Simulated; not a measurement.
A run for the program: R-wB97X-V/def2-TZVPPD on C2H3N (SMILES CC#N) with ghost functions, monomers drawn apart or pushed together. Files ending in .json are basis or fitting sets from the Basis Set Exchange.

Input:
```yaml
crystal:
  periodic: [false, false, false]
  atoms:
    - {symbol: C, position_ang: [-0.18661200, 0.40290850, 4.69015342]}
    - {symbol: C, position_ang: [0.00277320, 0.19942508, 3.26529091]}
    - {symbol: N, position_ang: [0.15224941, 0.03877849, 2.14037400]}
    - {symbol: H, position_ang: [-1.19913574, 0.11677491, 4.97503758]}
    - {symbol: H, position_ang: [0.52471760, -0.20434761, 5.25005224]}
    - {symbol: H, position_ang: [-0.03087066, 1.45256049, 4.93957706]}
basis:
  gaussian:
    orbitals: def2-TZVPPD.json
    ghost_atoms:
      - {symbol: F, position_ang: [0.48255518, -0.31717282, -0.34942402]}
      - {symbol: H, position_ang: [0.35994762, -0.18489023, 0.57557568]}
hamiltonian:
  xc: {name: wB97X-V}
scf: {lower_state_search: off}
```

The log:

```
WARN dft: RAYON_NUM_THREADS=1 ignored (pool sized by the plan → 1); use --threads N
Functional definition: wB97X-V
these checks for a lower state are left out or cut short: stability, starts, cluster_reference, orbital_swaps, neighbouring_geometries, increment
integrals: 0.13 GiB planned
948 factors; their error is unknown
integrals: 0.16 GiB planned
288 factors; integrals over basis functions are off by at most 2.7e-5 eV
mean field: 1.18 GiB planned
mean field evaluation 1: about -3609.2452 eV, gradient 4.1e1 eV
mean field evaluation 2: about -3609.0631 eV, gradient 4.4e1 eV
mean field evaluation 4: about -3612.6676 eV, gradient 1.6e0 eV
mean field evaluation 8: about -3612.6780 eV, gradient 9.0e-2 eV
mean field evaluation 16: about -3612.6707 eV, gradient 6.7e-6 eV
mean field -3612.67071921 eV, -132.7632001750 hartree, gradient 6.7e-6 eV, S^2 0.000000; 0 other end points of the search recorded, 0 dependent functions left out
reference -3612.67071738 eV, -132.7632001075 hartree; 11, 11 occupied and 208, 208 virtual orbitals, 948 factors
Total energy: -3612.67071738 eV, -132.7632001075 hartree
Checks for a lower state left out: stability, starts, cluster_reference, orbital_swaps, neighbouring_geometries, increment
```

The calculation finished and met its thresholds.

Cost: very roughly 5 core-seconds.
